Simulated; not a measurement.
Born–Oppenheimer molecular dynamics of CH6Si + H3N (12 atoms, charge 0, multiplicity 1). It starts from a relaxed structure.

Method: RKS PBE0-D4/6-31G* in the program.

* ensemble: NVT, Langevin thermostat
* time step: 0.5 fs
* steps asked: 250
* set temperature: 300 K
* friction: 0.01 /fs
* seed: 902549

First frame:

```xyz
12
Properties=species:S:1:pos:R:3
N -0.274 0.535 -1.923
H -0.743 1.431 -1.821
H 0.622 0.731 -2.361
H -0.817 0.003 -2.598
C 0.337 -1.303 0.890
Si -0.014 0.511 1.231
H -0.396 -1.943 1.393
H 1.332 -1.584 1.249
H 0.283 -1.480 -0.187
H -1.391 0.918 0.829
H 0.977 1.424 0.592
H 0.085 0.758 2.706
```

Q: What does the run give?

A: The run went to its last step.

```yaml
steps_done: 250
time_covered: 125 fs
mean_temperature_over_the_second_half: 279 K
spread_of_the_potential_energy_over_the_second_half: 6.7 meV per atom
mean_potential_energy_of_the_second_half_above_the_start: 32.4 meV per atom
```

A run of 0.12 ps of so small a system gives no equilibrium averages.

Q: What happens to the structure?

A: The same pairs are bonded in the first frame and the last. Pairs count as bonded within 1.25 times the sum of covalent radii (0.12 Å more for H–H). The details hang on the random start.

Q: How do temperature and energy run in time?

A: 
| time (fs) | T (K) | potential energy less start (eV) |
| --- | --- | --- |
| 0 | 275 | 0.000 |
| 4 | 148 | 0.211 |
| 8 | 133 | 0.266 |
| 12 | 154 | 0.223 |
| 16 | 152 | 0.268 |
| 20 | 124 | 0.259 |
| 24 | 139 | 0.251 |
| 28 | 176 | 0.228 |
| 32 | 207 | 0.196 |
| 36 | 239 | 0.226 |
| 40 | 207 | 0.265 |
| 44 | 201 | 0.241 |
| 48 | 165 | 0.321 |
| 52 | 145 | 0.366 |
| 56 | 179 | 0.345 |
| 60 | 312 | 0.167 |
| 64 | 227 | 0.347 |
| 68 | 299 | 0.241 |
| 72 | 256 | 0.301 |
| 76 | 240 | 0.354 |
| 80 | 125 | 0.525 |
| 84 | 223 | 0.418 |
| 88 | 249 | 0.478 |
| 92 | 410 | 0.291 |
| 96 | 282 | 0.462 |
| 100 | 436 | 0.234 |
| 104 | 298 | 0.438 |
| 108 | 314 | 0.425 |
| 112 | 205 | 0.589 |
| 116 | 361 | 0.349 |
| 120 | 315 | 0.405 |
| 124 | 313 | 0.368 |

Time of the run: 14 min on 1 thread of Arm Neoverse N1, on a shared host, peak memory 0.11 GiB.
